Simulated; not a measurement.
I need a single point in a Gaussian basis of C₅H₁₀Cl, SMILES CC[C](Cl)CC. Use the Python package of the program (0.2.0). Settings: PBE, def2-SVPD basis, multiplicity 2, D4 dispersion.

```xyz
16

C     2.3896   -0.2331   -0.5083
C     0.8657   -0.2597   -0.5631
C     0.2603    0.4989    0.6257
Cl    0.4662   -0.3920    2.1649
C    -1.1993    0.9265    0.4054
C    -2.1555   -0.2506    0.2029
H     2.7554    0.8159   -0.4967
H     2.7575   -0.7601    0.3972
H     2.8021   -0.7435   -1.4040
H     0.5455    0.2177   -1.5146
H     0.5142   -1.3140   -0.5647
H    -1.2534    1.5947   -0.4807
H    -1.5343    1.5162    1.2853
H    -1.8982   -0.8103   -0.7204
H    -3.1925    0.1324    0.0982
H    -2.1234   -0.9389    1.0731
```

`run_energy.py`
```python
"""Single point of C5H10Cl."""

from pathlib import Path

import dft as az
import numpy as np

geometry_ang = [
    ("C", (2.3896, -0.2331, -0.5083)),
    ("C", (0.8657, -0.2597, -0.5631)),
    ("C", (0.2603, 0.4989, 0.6257)),
    ("Cl", (0.4662, -0.392, 2.1649)),
    ("C", (-1.1993, 0.9265, 0.4054)),
    ("C", (-2.1555, -0.2506, 0.2029)),
    ("H", (2.7554, 0.8159, -0.4967)),
    ("H", (2.7575, -0.7601, 0.3972)),
    ("H", (2.8021, -0.7435, -1.404)),
    ("H", (0.5455, 0.2177, -1.5146)),
    ("H", (0.5142, -1.314, -0.5647)),
    ("H", (-1.2534, 1.5947, -0.4807)),
    ("H", (-1.5343, 1.5162, 1.2853)),
    ("H", (-1.8982, -0.8103, -0.7204)),
    ("H", (-3.1925, 0.1324, 0.0982)),
    ("H", (-2.1234, -0.9389, 1.0731)),
]
c5h10cl = az.Crystal.molecule()
for symbol, xyz in geometry_ang:
    c5h10cl = c5h10cl.atom(symbol, xyz)

job = (
    c5h10cl.calculation()
    .basis(gaussian="def2-SVPD")
    .functional("pbe", dispersion="d4")
    .spin("collinear", total=1)
    .forces()
    .orbitals()
)
done = job.run(runs_dir="out")
report = done.report

print("reference energy %16.6f eV" % report["reference_energy_ev"])
print("total energy     %16.6f eV" % report["free_energy_ev"])
print("occupied (up, down):", report["n_occupied"], " virtual:", report["n_virtual"], " frozen:", report["n_frozen"])

state = report["mean_field"]["state"]
print(f"mean field: {state['energy']['hartree']:.7f} Ha, <S^2> = {abs(state['spin_squared']):.4f}, stability: {state.get('stability', {}).get('kind')}")

symbols = [site.symbol for site in c5h10cl.cartesian_sites]
print("forces (eV/A)")
for symbol, f in zip(symbols, report["forces_ev_ang"]):
    print(f"  {symbol:2s} {f[0]:9.4f} {f[1]:9.4f} {f[2]:9.4f}")

charges = report["charge_distribution"]
print("dipole moment", round(4.803205 * float(np.linalg.norm(charges["dipole_moment_e_ang"])), 3), "D")
print("Mulliken:", [(s, round(q, 3)) for s, q in zip(symbols, charges["mulliken_charges_e"])])

lines = Path(report["orbitals_path"]).read_text().splitlines()
field_of = lambda key: [line.split("=")[1].strip() for line in lines if line.startswith(key)]
orbitals = [(27.211386 * float(e), s, float(n)) for e, s, n in zip(field_of("Ene="), field_of("Spin="), field_of("Occup="))]
homo = max(e for e, _, n in orbitals if n > 0.5)
lumo = min(e for e, _, n in orbitals if n < 0.5)
for e, spin, n in sorted(orbitals):
    if homo - 6 < e < lumo + 5:
        print(f"{spin:6s} {e:10.3f} eV  occupation {n:.0f}")
```

```console
$ python run_energy.py
reference energy    -17849.669347 eV
total energy        -17850.028624 eV
occupied (up, down): [29, 28]  virtual: [178, 179]  frozen: 0
mean field: -655.9632496 Ha, <S^2> = 0.7528, stability: minimum
forces (eV/A)
  C     0.3144   -0.2162   -0.2163
  C     0.5176    0.7835    0.6907
  C    -1.5376   -1.3459   -0.9912
  Cl    0.1945    0.4740   -0.2106
  C     0.7199    0.4441    0.6682
  C    -0.1974   -0.1315   -0.0830
  H     0.0254   -0.1955    0.0280
  H     0.0282    0.1348   -0.1264
  H     0.1025    0.0650    0.1433
  H    -0.2141   -0.0120    0.1784
  H    -0.1204    0.0516   -0.0134
  H     0.1619    0.0018    0.0651
  H     0.0051    0.0375   -0.0999
  H    -0.0934   -0.0277    0.1358
  H     0.0959   -0.1040   -0.0126
  H    -0.0027    0.0405   -0.1562
dipole moment 1.897 D
Mulliken: [('C', 0.567), ('C', -0.406), ('C', -0.296), ('Cl', -0.406), ('C', -0.013), ('C', 0.44), ('H', 0.059), ('H', 0.035), ('H', 0.014), ('H', 0.002), ('H', 0.009), ('H', 0.054), ('H', -0.107), ('H', 0.028), ('H', 0.025), ('H', -0.005)]
Beta      -10.938 eV  occupation 1
Alpha     -10.278 eV  occupation 1
Beta      -10.143 eV  occupation 1
Alpha      -9.731 eV  occupation 1
Beta       -9.541 eV  occupation 1
Alpha      -9.278 eV  occupation 1
Beta       -9.197 eV  occupation 1
Alpha      -8.888 eV  occupation 1
Beta       -8.836 eV  occupation 1
Alpha      -8.656 eV  occupation 1
Beta       -8.603 eV  occupation 1
Alpha      -8.450 eV  occupation 1
Beta       -8.383 eV  occupation 1
Alpha      -8.105 eV  occupation 1
Beta       -8.023 eV  occupation 1
Alpha      -7.873 eV  occupation 1
Beta       -7.683 eV  occupation 1
Alpha      -7.179 eV  occupation 1
Beta       -7.112 eV  occupation 1
Alpha      -4.993 eV  occupation 1
Beta       -3.059 eV  occupation 0
Alpha      -0.411 eV  occupation 0
Beta       -0.158 eV  occupation 0
Alpha       0.033 eV  occupation 0
Beta        0.137 eV  occupation 0
Alpha       0.558 eV  occupation 0
Beta        0.607 eV  occupation 0
Alpha       0.770 eV  occupation 0
Beta        0.836 eV  occupation 0
Alpha       0.937 eV  occupation 0
Beta        0.964 eV  occupation 0
Alpha       1.490 eV  occupation 0
Beta        1.519 eV  occupation 0
Alpha       1.553 eV  occupation 0
Beta        1.606 eV  occupation 0
Alpha       1.883 eV  occupation 0
Beta        1.940 eV  occupation 0
```

Reading the output:
- These settings explore the input space; basis and method may be short of convergence.
- The geometry is a force-field or estimated start, not a minimum of this method, and the basis set is short of its limit.
- The species is open-shell (spin multiplicity 2).
- Total less reference energy is the dispersion correction.
- Levels such as HOMO and LUMO are orbital energies: with these approximate functionals they aren't the ionisation energy and electron affinity, and their gap isn't the fundamental gap.
- Mulliken charges are unreliable in a basis with diffuse functions.
- It ran for 20 s on 1 thread of Arm Neoverse V1, on a shared host, peak memory 0.42 GiB.

(A comment or docstring line of the script was reworded after the run, the code is as it ran; lines on the test bed's own set-up are left out of the output.)
